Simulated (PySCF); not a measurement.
# C2H4O (oxirane) at 6 levels

We compute a comparison of 6 runs (HF/3-21G, B3LYP/def2-SVPD, BHLYP/def2-SVPD, BLYP/def2-SVPD, M06-2X/def2-SVPD, SCS-MP2/def2-SVPD) of C2H4O (oxirane). Input form: a Python script.

The calculation is run with PySCF 2.14.0.

1 further run of the same task is left out (set aside as unsound or not needed).

### Step 1. The system as given

The species is C2H4O (7 atoms), meant as a singlet with charge 0. As SMILES, `C1CO1`. The shape is that of a PBE0-D4/def2-TZVP optimisation.

Bond lengths: C1–C2 1.458 Å, C1–O3 1.416 Å, C2–O3 1.416 Å, C1–H4 1.087 Å, C1–H5 1.087 Å, C2–H6 1.087 Å, C2–H7 1.087 Å. Some angles: C1–C2–O3 59.0°, C2–C1–O3 59.0°, C1–O3–C2 62.0°, C1–C2–H6 119.5°, C1–C2–H7 119.5°, O3–C2–H6 115.3°, O3–C2–H7 115.3°, C2–C1–H4 119.5°, C2–C1–H5 119.5°, O3–C1–H4 115.3°.

### Step 2. The energy at HF/3-21G (run 1)

calc.py reads:

```python
from pyscf import gto

mol = gto.M(
    atom='''
C       -0.604500      -0.272900      -0.303700
C        0.650000       0.164200       0.297000
O       -0.339900       1.100600      -0.086300
H       -0.619200      -0.584700      -1.344900
H       -1.378400      -0.703100       0.326900
H        0.797000       0.054800       1.368500
H        1.556200       0.173200      -0.303300
''',
    charge=0,
    max_memory=1860,
    basis='3-21g',
    verbose=3,
)

hf = mol.RHF()
hf.conv_tol = 1e-10
hf.kernel()
if not hf.converged:
    hf = hf.newton().run(hf.mo_coeff, hf.mo_occ)

etot = hf.e_tot
print('E(%s) = %.9f' % ('HF', etot))
```

Started as:

```bash
$ OMP_NUM_THREADS=1 python calc.py
```

Output:

```text
converged SCF energy = -151.996839894067
E(HF) = -151.996839894
```

Wall time 2.8 s (1 thread of Intel Xeon at 2.50GHz (Skylake/Cascade Lake), shared host); peak memory 0.12 GiB.

### Step 3. The energy at B3LYP/def2-SVPD (run 2)

mol.xyz reads:

```xyz
7

C     -0.604500    -0.272900    -0.303700
C      0.650000     0.164200     0.297000
O     -0.339900     1.100600    -0.086300
H     -0.619200    -0.584700    -1.344900
H     -1.378400    -0.703100     0.326900
H      0.797000     0.054800     1.368500
H      1.556200     0.173200    -0.303300
```

calc.py reads:

```python
# C1CO1
from pyscf import gto, dft

molecule = gto.Mole()
molecule.atom = 'mol.xyz'
molecule.max_memory = 1860
molecule.basis = 'def2-svpd'
molecule.verbose = 3
molecule.build()

mf = dft.RKS(molecule, xc='b3lyp')
mf.grids.level = 5
mf.conv_tol = 1e-10
mf.kernel()
if not mf.converged:
    mf = mf.newton().run(mf.mo_coeff, mf.mo_occ)

e_tot = mf.e_tot
print('E = %.10f Eh' % e_tot)
```

Started as:

```bash
$ OMP_NUM_THREADS=1 python calc.py
```

Output:

```text
converged SCF energy = -153.685463421675
E = -153.6854634217 Eh
```

Run time: 51 s. Hardware: 1 thread of Intel Xeon at 2.50GHz (Skylake/Cascade Lake), shared host; peak memory 0.46 GiB.

Runs 3 to 4 aren't shown in full; the table further down has their settings and results.

### Step 4. The energy at M06-2X/def2-SVPD (run 5)

job.py reads:

```python
from pyscf import gto, dft

system = gto.M(
    atom='''
C   -0.604500  -0.272900  -0.303700
C    0.650000   0.164200   0.297000
O   -0.339900   1.100600  -0.086300
H   -0.619200  -0.584700  -1.344900
H   -1.378400  -0.703100   0.326900
H    0.797000   0.054800   1.368500
H    1.556200   0.173200  -0.303300
''',
    verbose=3,
    spin=0,
    max_memory=1860,
    basis='def2-svpd',
    charge=0,
)

ks = dft.RKS(system)
ks.xc = 'm06-2x'
ks.conv_tol = 1e-10
ks.grids.level = 5
ks.kernel()
if not ks.converged:
    ks = ks.newton().run(ks.mo_coeff, ks.mo_occ)

energy = ks.e_tot
print('Final energy', energy)
```

Started as:

```bash
$ OMP_NUM_THREADS=1 python job.py
```

Output:

```text
converged SCF energy = -153.611777186421
Final energy -153.6117771864208
```

It took 75 s on 1 thread of Intel Xeon at 2.50GHz (Skylake/Cascade Lake), shared host; peak memory 0.52 GiB.

### Step 5. A single-point energy at SCS-MP2/def2-SVPD (run 6)

run.py reads:

```python
from pyscf import gto, mp

mol = gto.Mole()
mol.atom = [
    ('C', (-0.604500, -0.272900, -0.303700)),
    ('C', (0.650000, 0.164200, 0.297000)),
    ('O', (-0.339900, 1.100600, -0.086300)),
    ('H', (-0.619200, -0.584700, -1.344900)),
    ('H', (-1.378400, -0.703100, 0.326900)),
    ('H', (0.797000, 0.054800, 1.368500)),
    ('H', (1.556200, 0.173200, -0.303300)),
]
mol.verbose = 3
mol.max_memory = 1860
mol.charge = 0
mol.spin = 0
mol.basis = 'def2-svpd'
mol.build()

hf = mol.RHF()
hf.conv_tol = 1e-10
hf.kernel()
if not hf.converged:
    hf = hf.newton().run(hf.mo_coeff, hf.mo_occ)

pt = mp.MP2(hf, frozen=3).run()
e_final = hf.e_tot + 1.2 * pt.e_corr_os + pt.e_corr_ss / 3
print('E(%s) = %.9f' % ('SCS-MP2', e_final))
```

Started as:

```bash
$ OMP_NUM_THREADS=1 python run.py
```

Output:

```text
converged SCF energy = -152.761090917061
E(RMP2) = -153.240925689283  E_corr = -0.479834772221422
E(SCS-RMP2) = -153.234274271338  E_corr = -0.473183354276959
E(SCS-MP2) = -153.234274271
```

Run time: 7.2 s. Hardware: 1 thread of Intel Xeon at 2.50GHz (Skylake/Cascade Lake), shared host; peak memory 0.23 GiB.

### Step 6. The series

```
run              level  integration grid  frozen core orbitals  energy (Eh)  dipole moment (D) of the reference  HOMO energy (eV)  LUMO energy (eV)  wall time
  1           HF/3-21G                 –                     –  -151.996840                                2.61            -12.05              7.45      2.8 s
  2    B3LYP/def2-SVPD                 5                     –  -153.685463                                1.94             -7.75              0.64       51 s
  3    BHLYP/def2-SVPD                 5                     –  -153.590254                                2.08             -9.67              1.37       52 s
  4     BLYP/def2-SVPD                 5                     –  -153.629129                                1.83             -6.23              0.25       61 s
  5   M06-2X/def2-SVPD                 5                     –  -153.611777                                1.98             -9.68              1.16       75 s
  6  SCS-MP2/def2-SVPD                 –                     3  -153.234274                                2.24            -12.37              2.76      7.2 s
```

### Step 7. Outcome

```
                                          quantity          value
                               run 6: total energy  -153.23427 Eh
       run 6: dipole moment (Hartree–Fock density)         2.24 D
        run 6: HOMO energy (Hartree–Fock orbitals)      -12.37 eV
        run 6: LUMO energy (Hartree–Fock orbitals)        2.76 eV
      run 6: HOMO–LUMO gap (Hartree–Fock orbitals)       15.12 eV
run 6: correlation energy (3 core orbitals frozen)     -473.2 mEh
```

Over runs 1, 2, 3, 4, 5 the dipole moment (its size) runs from 1.83 D (BLYP/def2-SVPD) to 2.61 D (HF/3-21G). The two ends differ in method and basis. Over runs 1, 2, 3, 4, 5 the HOMO–LUMO gap runs from 6.48 eV (BLYP/def2-SVPD) to 19.50 eV (HF/3-21G). Totals of different functionals can't be ranked against each other. All runs together took 4.2 min, the longest 75 s.
